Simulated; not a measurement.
System: NH3, net charge 0, triplet state. 
Coordinates optimised at B3LYP-D3(BJ)/def2-TZVP:
```
N
H 1 1.1010
H 1 1.1010 2 120.00
H 1 1.1010 2 120.00 3 180.00
```
Charge 0, spin multiplicity 3.

Basis-set convergence of Hartree-Fock and CCSD(T) correlation energies (hartree) with the program. Cores are frozen in MP2, double hybrids, RPA and coupled cluster. Open shells: UHF or UKS. Spin-orbit coupling is left out. Non-relativistic.

```json
[
 {"basis": "aug-cc-pVDZ", "functions": "50", "E(HF)": "-56.03578", "E(corr, CCSD(T))": "-0.19466"},
 {"basis": "aug-cc-pVTZ", "functions": "115", "E(HF)": "-56.04931", "E(corr, CCSD(T))": "-0.22905"},
 {"basis": "aug-cc-pVQZ", "functions": "218", "E(HF)": "[?]", "E(corr, CCSD(T))": "[?]"}
]
```

### Question
Fill in the missing entries.

### Answer

- aug-cc-pVQZ, E(HF): -56.05277
- aug-cc-pVQZ, E(corr, CCSD(T)): -0.23889
